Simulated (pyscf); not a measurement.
Structures and frequencies: ωB97X-D3(BJ)/def2-SVP in PySCF.

Q: PBE/def2-TZVP puts the barrier of H₃C–Zn–F + H₂ → H₃C–ZnH + HF (four-centre exchange; singlet surface; F–Zn, H–H broken, H–Zn, F–H formed) at 21.7 kcal/mol and the reaction energy at +18.1 kcal/mol, from the separated reactants. What do B3LYP-D3(BJ)/def2-TZVP, PBE0-D3(BJ)/def2-TZVP, ωB97M-D3(BJ)/def2-TZVP give on the same structures?

A: B3LYP-D3(BJ): ΔE‡ = 25.2 kcal/mol, ΔE = +18.6 kcal/mol; PBE0-D3(BJ): ΔE‡ = 22.0 kcal/mol, ΔE = +16.3 kcal/mol; ωB97M-D3(BJ): ΔE‡ = 24.5 kcal/mol, ΔE = +16.7 kcal/mol. PBE's barrier lies under all of them, by 0.3 to 3.5 kcal/mol. Its reaction energy lies among theirs. On the product side the descent ends in a complex, 4.7 kcal/mol under the separated species and 11.4 kcal/mol under the saddle at ωB97X-D3(BJ)/def2-TZVP. At the saddle there is also a short H–Zn contact that neither side keeps. This is the saddle that the search found; another between the same sides may lie lower. Elements up to Kr have no core potential and no relativistic terms here.
